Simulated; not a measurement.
1T (CdI2-type) PdTe2 was calculated with rVV10 (PAW).

Numerical settings: plane-wave cutoff 520 eV, 18×18×12 k mesh (along the axes of the cell as run), Fermi–Dirac smearing 0.05 eV, scalar-relativistic PAW data made under PBE.

The cell is scaled about its equilibrium volume:

Shape and atoms are relaxed at each volume.

```json
[
 {"V (Å³/atom)": "25.086", "P (GPa)": "2.56", "c (Å)": "5.177", "a (Å)": "4.097"},
 {"V (Å³/atom)": "25.609", "P (GPa)": "1.19", "c (Å)": "5.233", "a (Å)": "4.117"},
 {"V (Å³/atom)": "26.132", "P (GPa)": "0.00", "c (Å)": "5.291", "a (Å)": "4.136"},
 {"V (Å³/atom)": "26.654", "P (GPa)": "-1.00", "c (Å)": "5.351", "a (Å)": "4.154"},
 {"V (Å³/atom)": "27.177", "P (GPa)": "-1.84", "c (Å)": "5.419", "a (Å)": "4.168"}
]
```

Note: the equilibrium volume lies well above that of the published cell; the bulk modulus comes from volumes at which shape and atoms were relaxed.
